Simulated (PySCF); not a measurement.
Two-dimensional NMR puzzle

Compound of formula C2HF3. Correlations simulated from computed shifts and couplings:

HSQC (one-bond C–H):
```csv
δH,δC,"1J(C,H) (Hz)"
6.56,124.2,217
```

HMBC (two and three bonds, |J| ≥ 2.5 Hz):
```csv
δH,δC [abs. J in Hz]
6.56,166.0 [18.4]
```

Carbons without hydrogens: δ 166.0.

Computed data (PySCF 2.14): shielding tensors at PBE0/pcSseg-1 (GIAO), J couplings at B3LYP/pcJ-1, geometry from PBE0-D3(BJ)/def2-SVP. Non-relativistic, a single conformation, isolated molecule.

δ = σ(ref) − σ, references computed at the same level: 1H (σ = 31.27 ppm), 13C (σ = 184.41 ppm) vs TMS.

Exchangeable hydrogens are left out of these lists, and C,H couplings along chains are those of one rotamer, so weak HMBC peaks may be missing or extra.

Q: Assemble the structure.

A: Trifluoroethylene (FC=C(F)F).

Atoms are numbered as in `[F:1][CH:2]=[C:3]([F:4])[F:5]` (H(Xn): hydrogen on atom n).

1. δC 166.0 is C3, a fully substituted alkene carbon.
2. δC 124.2 is C2, an alkene CH (δH 6.56).
3. HMBC from δH 6.56 reaches the proton-free carbon C3.

Common functionals overestimate the size of one-bond C–F couplings by tens of Hz; these are unscaled. Shifts are as computed. Against solution values, carbons near 30 ppm lie about +2 ppm off and those near 130 ppm about +5 ppm. Of 1211 compounds with measured shifts, 218 miss one by over three times the rms of a fit or turn the order of signals round; such compounds aren't used in these exercises.

Wall times with 6 atoms in the input: PBE0/pcSseg-1 NMR shielding, 6.8 s; B3LYP/pcJ-1 indirect spin-spin coupling, 17 s. They ran on one thread (processor not recorded). Each time covers all that its run computed.
